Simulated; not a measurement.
Z-matrix (Å, degrees):
```
C
N 1 1.448
H 1 1.103 2 113.8
H 1 1.092 2 108.7 3 120.2
H 1 1.092 2 110.1 3 -122.1
C 2 1.441 1 112.4 3 -57.0
N 2 1.414 1 115.3 3 71.2
H 6 1.090 2 109.1 1 -177.4
H 6 1.093 2 109.0 1 -58.5
H 6 1.104 2 113.7 1 61.3
C 7 1.448 2 115.3 1 -47.4
C 7 1.441 2 110.7 1 81.6
H 11 1.092 7 110.1 2 -50.9
H 11 1.103 7 113.8 2 71.2
H 11 1.092 7 108.7 2 -168.6
H 12 1.093 7 109.0 2 170.9
H 12 1.104 7 113.7 2 -69.3
H 12 1.090 7 109.1 2 52.0
```

Total charge 0; spin multiplicity 1.

(1) List the r2SCAN/def2-TZVPP orbital energies in eV. (Best estimate.)

## Answers

(1) Computed: Occupied: -385.70, -385.70, -273.37, -273.37, -273.27, -273.27, -25.91, -21.87, -18.36, -18.27, -17.10, -14.54, -12.75, -12.03, -11.99, -10.88, -10.70, -10.28, -9.71, -9.46, -9.09, -9.05, -9.05, -5.27, -5.00. Lowest empty: 1.06, 1.99, 2.31, 2.42, 2.59, 2.91, 3.09, 3.45.
